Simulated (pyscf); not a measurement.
H₃Si–NH–SiH₃ (SMILES [SiH3]N[SiH3]) + H₂O (SMILES O) → SiH₂ (SMILES [SiH2]) [singlet] + H₂N–SiH₃ (SMILES N[SiH3]) + H₂O (SMILES O), a multi-bond step (singlet surface; N–Si, H–Si, H–O broken, H–N, H–O formed). Single points on ωB97X-D3(BJ)/def2-SVP structures (PySCF, gas phase). Energies in kcal/mol from the separated reactants.

Small-basis levels: PySCF, no dispersion term, spherical d functions. AM1 to PM7: differences of heats of formation from MOPAC, which are fitted to 298 K values and so differ in kind from electronic energies by zero-point and thermal terms. GFN2-xTB: tblite. Cost: rough CPU time at the saddle relative to B3LYP/6-31G*, from one job on a shared machine.

```csv
level,barrier,reaction energy,cost
HF/STO-3G,…,+84.2,0.05
MP2/6-31G*,51.1,+70.8,0.1
SVWN5/6-31G*,17.7,+75.0,1
BP86/6-31G*,34.5,+65.0,2
B3LYP/LANL2DZ,35.1,+61.2,0.7
PBE/def2-SVP,29.8,+67.1,2
B3LYP/def2-SVP,…,+65.5,1
GFN2-xTB,67.0,+70.7,–
PM6,65.2,+89.0,–
ωB97M-D3(BJ)/def2-TZVP,…,+67.8,–
```

Task: Complete the blanks.

Result: 
- HF/STO-3G, barrier: 62.2
- B3LYP/def2-SVP, barrier: 42.2
- ωB97M-D3(BJ)/def2-TZVP, barrier: 51.2

Against the last row the barrier runs from -33.5 (SVWN5/6-31G*) to +15.8 kcal/mol (GFN2-xTB). ωB97M-D3(BJ)/def2-TZVP has limits of its own. On the reactant side the descent ends in a complex (not fully relaxed), 4.2 kcal/mol under the separated species and 56.2 kcal/mol under the saddle at ωB97X-D3(BJ)/def2-TZVP. On the product side the descent ends in an adduct with a N–Si contact, 42.8 kcal/mol under the separated species and 20.7 kcal/mol under the saddle at ωB97X-D3(BJ)/def2-TZVP. At ωB97M-D3(BJ) the saddle lies under the separated products, which points to a path from their complex (located at ωB97X-D3(BJ) alone), and parting the products costs more than the saddle. What is counted as broken (N–Si) persists as a longer contact in the product adduct; parting that adduct is a step of its own. The same reactants have a lower exit, to HO–SiH₃ + H₂N–SiH₃ (barrier +22.9 kcal/mol at ωB97M-D3(BJ)/def2-TZVP, against +51.2 kcal/mol here). This is the saddle that the search found; another between the same sides may lie lower.
